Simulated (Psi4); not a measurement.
# B2PLYP/aug-cc-pVDZ (density fitting for correlation) run of C2H2F2 (vinylidene fluoride)

Aim: the energy change on altering one bond length of C2H2F2 (vinylidene fluoride) at B2PLYP/aug-cc-pVDZ (density fitting for correlation), from 2 runs. Input form: a Python script.

The results are computed with Psi4 1.11.

## Step 1: Starting point

C2H2F2: 6 atoms, total charge 0, spin state singlet. As SMILES, `C=C(F)F`. The shape is that of a PBE0-D4/def2-TZVP optimisation.

Bond lengths: C1–C2 1.315 Å, C2–F3 1.313 Å, C2–F4 1.313 Å, C1–H5 1.079 Å, C1–H6 1.079 Å. Angles: C1–C2–F3 125.2°, C1–C2–F4 125.2°, F3–C2–F4 109.6°, C2–C1–H5 119.7°, C2–C1–H6 119.7°, H5–C1–H6 120.6°.

## Step 2: The energy at B2PLYP/aug-cc-pVDZ (density fitting for correlation)

run.py reads:

```python
import psi4

psi4.set_memory(1600000000)
psi4.set_num_threads(1)
psi4.core.set_output_file('c2h2f2.out', False)

mol = psi4.geometry("""
0 1
C     -0.115900     0.471000    -0.544400
C      0.105000    -0.394600     0.420100
F     -0.454900    -0.363600     1.607600
F      0.919200    -1.422100     0.343000
H      0.394200     0.360600    -1.488400
H     -0.805600     1.284800    -0.384200
symmetry c1
""")

options = {'puream': True, 'e_convergence': 1e-09, 'd_convergence': 1e-08, 'scf_type': 'pk', 'dft_radial_points': 99, 'dft_spherical_points': 590, 'num_frozen_docc': 4}
psi4.set_options(options)

energy_value = psi4.energy("b2plyp/aug-cc-pVDZ")
print(f'b2plyp/aug-cc-pVDZ energy: {energy_value:.10f} Eh')
```

Started as:

```bash
$ python run.py
```

c2h2f2.out:

```text
[...]
  Running in c1 symmetry.
[...]
  Nuclear repulsion =  118.253191627133290
[...]
  Multiplicity = 1
[...]
  Nalpha       = 16
  Nbeta        = 16
[...]
    Number of basis functions: 110
[...]
   @RKS iter   1:  -276.49790566165774   -3.48401e-01   5.35654e-03 ADIIS/DIIS
[...]
   @RKS iter  10:  -276.66547106763835   -5.30918e-11   6.98590e-09 DIIS
[...]
    Orbital Energies [Eh]
    ---------------------
    Doubly Occupied:
       1A    -25.429376     2A    -25.429369     3A    -10.816377
       4A    -10.641463     5A     -1.480320     6A     -1.415740
       7A     -0.915116     8A     -0.757114     9A     -0.686917
      10A     -0.634580    11A     -0.626446    12A     -0.557233
      13A     -0.543003    14A     -0.529261    15A     -0.500470
      16A     -0.327187
[...]
  @RKS Final Energy:  -276.66547106763835
   => Energetics <=
    Nuclear Repulsion Energy =            118.2531916271332904
    One-Electron Energy =                -616.0767836261262573
    Two-Electron Energy =                 236.7088338241121335
    DFT Exchange-Correlation Energy =     -15.5507128927575327
    Empirical Dispersion Energy =           0.0000000000000000
    VV10 Nonlocal Energy =                  0.0000000000000000
    Total Energy =                       -276.6654710676384070
[...]
 Multipole Moments:
 ------------------------------------------------------------------------------------
     Multipole            Electronic (a.u.)      Nuclear  (a.u.)        Total (a.u.)
 ------------------------------------------------------------------------------------
 L = 1.  Multiply by 2.5417464519 to convert [e a0] to [Debye]
 Dipole X            :          0.7302314           -0.8221528           -0.0919213
 Dipole Y            :         -2.8611954            3.2212958            0.3601004
 Dipole Z            :          3.1881428           -3.5894198           -0.4012769
 Magnitude           :                                                    0.5469415
[...]
```

On the terminal:

```text
b2plyp/aug-cc-pVDZ energy: -276.8854983816 Eh
```

Run time: 21 s. Hardware: 1 thread of Intel Xeon Platinum 8488C (Sapphire Rapids), shared host; peak memory 0.55 GiB.

## Step 3: The distorted shape, same level

job.py reads:

```python
import psi4

psi4.set_memory(1600000000)
psi4.set_num_threads(1)
psi4.core.set_output_file('psi4.out', False)

m = psi4.geometry("""
0 1
C
C 1 1.314656
F 2 1.7072 1 125.18535
F 2 1.313249 1 125.188 3 -179.99944
H 1 1.078669 2 119.68351 4 0.00229
H 1 1.078712 5 120.63326 2 -179.99501
units angstrom
symmetry c1
""")

psi4.set_options({
    'basis': 'aug-cc-pVDZ',
    'puream': True,
    'e_convergence': 1e-09,
    'd_convergence': 1e-08,
    'scf_type': 'pk',
    'dft_radial_points': 99,
    'dft_spherical_points': 590,
    'num_frozen_docc': 4,
})

energy_value, wavefunction = psi4.energy("b2plyp", return_wfn=True)
print(f'b2plyp energy: {energy_value:.10f} Eh')
for k, v in sorted(psi4.core.scalar_variables().items()):
    print(f'{k:45s} {v:18.10f}')
```

Started as:

```bash
$ python job.py
```

psi4.out:

```text
[...]
  Running in c1 symmetry.
[...]
  Nuclear repulsion =  108.618774802423445
[...]
  Multiplicity = 1
[...]
  Nalpha       = 16
  Nbeta        = 16
[...]
    Number of basis functions: 110
[...]
   @RKS iter   1:  -276.42992288879304   -7.12653e-01   5.52284e-03 ADIIS/DIIS
[...]
   @RKS iter  12:  -276.60308424323551   -3.75167e-12   4.48693e-09 DIIS
[...]
    Orbital Energies [Eh]
    ---------------------
    Doubly Occupied:
       1A    -25.461021     2A    -25.375854     3A    -10.845067
       4A    -10.678693     5A     -1.472731     6A     -1.301331
       7A     -0.938445     8A     -0.749572     9A     -0.640417
      10A     -0.625182    11A     -0.621729    12A     -0.533596
      13A     -0.501550    14A     -0.492946    15A     -0.483635
      16A     -0.361857
[...]
  @RKS Final Energy:  -276.60308424323551
   => Energetics <=
    Nuclear Repulsion Energy =            108.6187748024234452
    One-Electron Energy =                -597.1468312489164418
    Two-Electron Energy =                 227.4001874899453526
    DFT Exchange-Correlation Energy =     -15.4752152866878756
    Empirical Dispersion Energy =           0.0000000000000000
    VV10 Nonlocal Energy =                  0.0000000000000000
    Total Energy =                       -276.6030842432355712
[...]
 Multipole Moments:
 ------------------------------------------------------------------------------------
     Multipole            Electronic (a.u.)      Nuclear  (a.u.)        Total (a.u.)
 ------------------------------------------------------------------------------------
 L = 1.  Multiply by 2.5417464519 to convert [e a0] to [Debye]
 Dipole X            :         -0.0000585            0.0000857            0.0000272
 Dipole Y            :          0.2796755            0.3026054            0.5822809
 Dipole Z            :          3.9970588           -5.1058613           -1.1088026
 Magnitude           :                                                    1.2523954
[...]
```

On the terminal:

```text
b2plyp energy: -276.8342251909 Eh
B2PLYP DOUBLE-HYBRID CORRECTION ENERGY             -0.2311409477
B2PLYP TOTAL ENERGY                              -276.8342251909
CURRENT ENERGY                                   -276.8342251909
CURRENT REFERENCE ENERGY                         -276.6030842432
DD SOLVATION ENERGY                                 0.0000000000
DFT FUNCTIONAL TOTAL ENERGY                      -276.6030842432
DFT TOTAL ENERGY                                 -276.8342251909
DFT VV10 ENERGY                                     0.0000000000
DFT XC ENERGY                                     -15.4752152867
DOUBLE-HYBRID CORRECTION ENERGY                    -0.2311409477
GRID ELECTRONS ALPHA                               16.0000000539
GRID ELECTRONS BETA                                16.0000000539
GRID ELECTRONS TOTAL                               32.0000001077
NUCLEAR REPULSION ENERGY                          108.6187748024
ONE-ELECTRON ENERGY                              -597.1468312489
PCM POLARIZATION ENERGY                             0.0000000000
PE ENERGY                                           0.0000000000
SCF ITERATION ENERGY                             -276.6030842432
SCF ITERATIONS                                     12.0000000000
SCF TOTAL ENERGY                                 -276.6030842432
TWO-ELECTRON ENERGY                               227.4001874899
XC GRID RADIAL POINTS                              99.0000000000
XC GRID SPHERICAL POINTS                          590.0000000000
XC GRID TOTAL POINTS                           339397.0000000000
```

It took 25 s on 1 thread of Intel Xeon Platinum 8488C (Sapphire Rapids), shared host; peak memory 0.55 GiB.

## Step 4: What came out

At B2PLYP/aug-cc-pVDZ (density fitting for correlation), 4 core orbitals frozen:

| quantity | value |
| --- | --- |
| first shape: total energy | -276.88550 Eh |
| first shape: HOMO energy (SCF part's orbitals) | -8.90 eV |
| first shape: LUMO energy (SCF part's orbitals) | 0.37 eV |
| first shape: HOMO–LUMO gap (SCF part's orbitals) | 9.27 eV |
| distorted shape: total energy | -276.83423 Eh |
| distorted shape: HOMO energy (SCF part's orbitals) | -9.85 eV |
| distorted shape: LUMO energy (SCF part's orbitals) | -0.18 eV |
| distorted shape: HOMO–LUMO gap (SCF part's orbitals) | 9.67 eV |
| energy change with the C2–F3 bond stretched from 1.313 to 1.707 Å | 1.395 eV |

With the C2–F3 bond stretched from 1.313 to 1.707 Å the energy rises by 1.40 eV (135 kJ/mol). The first shape isn't relaxed at this level, so the change isn't measured from a minimum.
